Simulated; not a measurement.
C6H7N can be A, `Cc1cccnc1`, or B, `N#CC1=CCCC1`.

Isolated molecules relaxed with PBE0-D4/def2-TZVP; ΔE leaves out vibrations. CBS: MP2 limit from def2 TZ/QZ plus the TZ coupled-cluster correction, frozen cores. Functionals use def2-TZVPP. B3LYP here is the variant with VWN-RPA as its local correlation; programs differ in this.

A:

Z-matrix (Å, degrees):
```
C
C 1 1.496
H 1 1.091 2 111.1
H 1 1.093 2 111.2 3 -120.2
H 1 1.093 2 111.2 3 120.2
C 2 1.390 1 122.0 3 180.0
C 2 1.391 1 121.3 3 0.0
C 6 1.383 2 119.5 1 180.0
H 6 1.086 2 120.1 1 0.0
N 7 1.328 2 124.6 1 -180.0
H 7 1.088 2 119.4 1 -0.0
C 8 1.387 6 118.5 2 0.0
H 8 1.084 6 121.1 2 -180.0
H 12 1.087 8 120.5 6 -180.0
```

B:

```xyz
14

N    -2.188    2.731    0.880
C    -1.534    1.839    0.555
C    -0.700    0.753    0.186
C    -0.926   -0.078   -0.834
C     0.114   -1.148   -0.910
C     1.219   -0.634    0.027
C     0.533    0.370    0.965
H    -1.779   -0.014   -1.499
H     0.467   -1.321   -1.930
H    -0.310   -2.100   -0.566
H     1.976   -0.113   -0.564
H     1.723   -1.436    0.567
H     1.161    1.231    1.202
H     0.242   -0.082    1.920
```

Q: Which is lower in electronic energy at CCSD(T)/CBS, and by how much? (Estimate.)

A: The calculation gave: A, by 13.1 kcal/mol.

Q: Give E(B) − E(A) in kcal/mol with BLYP-D4, CCSD(T)/def2-TZVPP, LDA (SPW92), B3LYP-D4, B3LYP, MP2/def2-TZVPP, PBE0-D4. (Estimate.)

A: Computed: BLYP-D4 18.6, CCSD(T)/def2-TZVPP 11.5, LDA (SPW92) 23.2, B3LYP-D4 18.7, B3LYP 17.6, MP2/def2-TZVPP 14.3, PBE0-D4 18.5. None reverses the order clearly.

Q: Does the order hold for the free energy at 298.15 K (harmonic terms from PBE0-D4)? (Estimate.)

A: The calculation gave: Yes: G(B) − G(A) = +12.9 kcal/mol. Modes under 60 cm⁻¹, often nearly free rotors, make the harmonic entropy too high.

Largest T1 diagnostic: 0.012.

Leaving LDA and LC-ωPBE aside and taking each functional with its dispersion term where it has one, the values, not all of them listed here, spread over 4.8 kcal/mol, from ωB97X-V to r2SCAN-D4. LDA lies +5.1 kcal/mol from PBE without D4. The D4 term adds +1.0 kcal/mol with B3LYP and +0.5 kcal/mol with PBE0; it sums over pairs of atoms, weighted by their polarisabilities, and B3LYP, whose exchange is more repulsive, gets the larger term.

Wall-clock times of runs on species here (14 atoms): wB97X-V/def2-TZVPP single point (2 runs), 5.5 to 10 s each; B3LYP-D4/def2-TZVPP single point (2 runs), 3.4 to 15 s each; PBE0-D4/def2-TZVPP single point (2 runs), 3.6 to 16 s each; r2SCAN-D4/def2-TZVPP single point (2 runs), 3.9 to 19 s each; CCSD(T)/def2-TZVPP single point (2 runs), 8.1 to 23 s each; PBE0-D4/def2-TZVP vibrational analysis (2 runs), 2.1 to 2.9 min each. They ran on one NVIDIA H100 GPU, with 2 threads of AMD EPYC 7R13. The hosts and some GPUs were shared, so the times are rough. The program was a development build.
